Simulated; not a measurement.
Reaction (substitution at a C–C bond): `CCC(C)N` + CH₃NH₂ → `CNC(C)N` + ethane

Computed with an electronic-structure code on PBE0-D4/def2-TZVP structures; ΔE is electronic, products minus reactants. CBS: MP2 limit from def2 TZ/QZ plus the TZ coupled-cluster correction, frozen cores. This one scheme is used for every species. Functionals use def2-TZVPP. One conformer a species, not always the lowest.

Is it downhill or uphill in electronic energy at CCSD(T)/CBS, and by how much? (An estimate is asked.)

The program gave: Uphill: ΔE = +0.07 eV.

What do these levels give: LDA (SPW92), PBE-D4, BHLYP-D4, ωB97M-V, r2SCAN, r2SCANh, MP2/def2-SVP, HF/def2-TZVPP, MP2/def2-TZVPP, CCSD/def2-TZVPP, HF/CBS(def2), MP2/CBS(def2)? (Best estimate.)

Computed: LDA (SPW92) -0.01, PBE-D4 0.02, BHLYP-D4 0.02, ωB97M-V 0.04, r2SCAN 0.02, r2SCANh 0.02, MP2/def2-SVP -0.02, HF/def2-TZVPP 0.01, MP2/def2-TZVPP 0.06, CCSD/def2-TZVPP 0.05, HF/CBS(def2) 0.01, MP2/CBS(def2) 0.08 eV.

Largest T1 diagnostic among the species: 0.009.

At CCSD(T), def2-SVP lies −0.10 eV from the extrapolated value and def2-TZVPP −0.02 eV. In def2-TZVPP, CCSD(T) changes the Hartree–Fock value by +0.04 eV (the triples alone add −0.00 eV) and MP2 changes it by +0.05 eV. Leaving LDA and LC-ωPBE aside and taking each functional with its dispersion term where it has one, the values, not all of them listed here, spread over 0.04 eV, from BLYP-D4 to PBE-QIDH.

Wall-clock times of runs on species here (7 to 16 atoms): BLYP-D4/def2-TZVPP single point (4 runs), 0.6 to 3.4 s each; CCSD(T)/def2-TZVPP single point (4 runs), 6 s to 11 min each. They ran on 2 to 4 threads of Intel Xeon Platinum 8375C or virtual AMD Turin (where recorded). Some hosts were shared with other jobs. The program was a development build.
